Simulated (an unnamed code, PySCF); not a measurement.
Wanted: the gas-phase enthalpy of formation of O=C(O)O at 298 K. Reaction (SMILES): O=C(O)O + 2 C (CH4) → C=O (CH2O) [formaldehyde] + 2 CO (CH4O); bond separation energy.

Geometries: B3LYP-D3(BJ)/def2-TZVP minima from the unnamed code, one conformer each, not searched for the lowest. Valence correlation only, unless marked. UHF or UKS for open shells. No spin-orbit coupling. Non-relativistic. Basis-set limits of correlation are two-point, X^-3; Hartree-Fock from the larger set. The bracket is a focal-point correction in the basis named. Thermal terms are rigid-rotor harmonic-oscillator values from B3LYP-D3(BJ) frequencies (PySCF) at 298.15 K and 1 atm. 1 Eh = 627.5095 kcal/mol. PBE is always shown; the other two functionals were drawn at random. The atomisation route leaves out scalar relativity and anharmonic zero-point terms, the atoms' spin-orbit terms, and in the frozen-core level the core correlation. Atomic data: G2/97 table in ASE.

Tabulated enthalpies of formation of the partners: C (CH4) -17.8 kcal/mol, ATcT 1.112; C=O (CH2O) -26.1 kcal/mol, ATcT 1.112; CO (CH4O) -48.0 kcal/mol, ATcT 1.112.

| level | computed ΔH of the reaction (kcal/mol) | ΔHf by atomisation and measured atoms (kcal/mol) |
|---|---|---|
| PBE/def2-TZVPD (unnamed code) | 61.3 | -173.0 |
| PBE0-D4/def2-TZVPD (unnamed code + dftd4) | 62.3 | -145.9 |
| wB97M-V/def2-TZVPD (unnamed code) | 60.6 | -147.6 |
| RI-MP2/CBS(aug-cc-pVTZ,aug-cc-pVQZ)+[CCSD(T)-MP2]/aug-cc-pVTZ (unnamed code) | 58.9 | -147.0 |

Question: Derive ΔHf from the reaction at each level, and compare how far the levels part by the two routes.

Answer: 
The partners sum to -86.5 kcal/mol (products minus other reactants), so ΔHf = (-86.5 - ΔH):
- PBE/def2-TZVPD: -147.8
- PBE0-D4/def2-TZVPD: -148.8
- wB97M-V/def2-TZVPD: -147.1
- RI-MP2/CBS(aug-cc-pVTZ,aug-cc-pVQZ)+[CCSD(T)-MP2]/aug-cc-pVTZ: -145.4
All levels span 3.4 kcal/mol by the reaction and 27.1 by atomisation; without PBE they span 3.4 and 1.7. The target has no sound value in the tables used.
